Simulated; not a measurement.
Born–Oppenheimer molecular dynamics of C$_{4}$H$_{11}$NO (17 atoms, charge 0, multiplicity 1). It goes on from the last frame of an earlier run, with new velocities.

Theory: RKS BHLYP-D4/STO-3G.

* ensemble: NVT, Nosé–Hoover chain
* time step: 1 fs
* steps asked: 166
* set temperature: 500 K
* thermostat: time constant 1 fs, chain length 1
* seed: 316730

First frame:

```xyz
17
Properties=species:S:1:pos:R:3
C -0.128 -2.182 -0.365
C 0.981 -1.115 -0.054
C 0.426 0.210 0.493
O 1.389 1.071 1.209
N -0.254 1.030 -0.618
C -1.199 2.024 -0.025
H 0.262 -3.129 -0.728
H -0.827 -1.779 -1.093
H -0.645 -2.401 0.563
H 1.491 -0.968 -0.972
H 1.632 -1.504 0.715
H -0.315 -0.065 1.279
H 2.150 1.118 0.546
H -0.876 0.344 -1.108
H -1.660 2.654 -0.792
H -1.994 1.548 0.582
H -0.653 2.696 0.647
```

Q: How far do the bonds stretch over the last three quarters of this one trajectory? (Pairs bonded in most of those frames.)

A: 
```
  bond  mean (Å)  spread (Å)  shortest  longest
 C1–C2     1.550       0.024      1.51     1.61
 C1–H7     1.096       0.028      1.03     1.17
 C1–H8     1.098       0.038      1.02     1.19
 C1–H9     1.096       0.019      1.06     1.14
 C2–C3     1.568       0.035      1.51     1.63
C2–H10     1.099       0.025      1.04     1.16
C2–H11     1.101       0.034      1.04     1.16
 C3–O4     1.452       0.014      1.43     1.49
 C3–N5     1.511       0.036      1.45     1.58
C3–H12     1.117       0.044      1.02     1.22
O4–H13     1.012       0.021      0.96     1.06
 N5–C6     1.500       0.024      1.45     1.55
N5–H14     1.048       0.039      0.97     1.12
C6–H15     1.098       0.018      1.06     1.14
C6–H16     1.103       0.021      1.06     1.14
C6–H17     1.097       0.014      1.06     1.13
```

Mean temperature of the second half: 500 K. The conserved energy stayed within 3.3 meV per atom of its start (net change 1.4 meV per atom), so there is no drift, though single steps change it by up to 33 meV in the whole system, a sign of fast motions only just resolved. A run of 0.17 ps of so small a system gives no equilibrium averages. Limits of this set-up: minimal basis.

The run took 8.4 min on 1 thread of Arm Neoverse V1, on a shared host, peak memory 0.096 GiB.
